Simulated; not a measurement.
Reaction: C3H5Cl (2-chloroprop-1-ene, SMILES C=C(C)Cl) → C3H5 (SMILES C=[C]C, doublet) + Cl (doublet) (the C-Cl bond breaks)
Each species at its own B3LYP-D3(BJ)/def2-TZVP minimum.

Total energies in hartree. Radicals and triplets start from unrestricted determinants; spin-orbit coupling is neglected. Correlated methods leave the cores frozen. No relativity. The UHF reference of C3H5 (C=[C]C, doublet) is spin-contaminated (<S^2> up to 0.16 over the pure value in the sets run).

```csv
species,HF/cc-pV(T+d)Z,CCSD(T)/cc-pV(T+d)Z,HF/cc-pV(Q+d)Z,CCSD(T)/cc-pV(Q+d)Z,CCSD(T)/cc-pV(D+d)Z,CCSDT(Q)/cc-pV(D+d)Z
"1: C3H5Cl (2-chloroprop-1-ene, SMILES C=C(C)Cl)",-576.05678,-576.82322,-576.06790,-576.88126,-576.62673,-576.62901
"2: C3H5 (SMILES C=[C]C, doublet)",-116.47640,-117.00030,-116.48391,-117.03389,-116.88025,-116.88255
3: Cl (doublet),-459.48556,-459.67356,-459.48916,-459.69449,-459.60403,-459.60445
```

Q: Work out the bond dissociation energy (enthalpy at 298 K, B3LYP-D3(BJ) rigid-rotor harmonic-oscillator terms) in kcal/mol: take Hartree-Fock from cc-pV(Q+d)Z, extrapolate the CCSD(T) correlation energy as X^-3 (X = 3, 4), and add CCSDT(Q) - CCSD(T) in cc-pV(D+d)Z. The further terms named in the bracket sum to -0.00362 hartree. 1 hartree = 627.51 kcal/mol.

A: 
Species 1: correlation (64·(-0.81336) - 27·(-0.76644))/37 = -0.84760; step -0.00228; E1 = -576.06790 + (-0.84760) + (-0.00228) = -576.91778
Species 2: correlation (64·(-0.54998) - 27·(-0.52390))/37 = -0.56901; step -0.00230; E2 = -116.48391 + (-0.56901) + (-0.00230) = -117.05522
Species 3: correlation (64·(-0.20533) - 27·(-0.18800))/37 = -0.21798; step -0.00042; E3 = -459.48916 + (-0.21798) + (-0.00042) = -459.70756
-1·E1 +1·E2 +1·E3 -0.00362 = 0.15138 hartree = 95.0 kcal/mol.
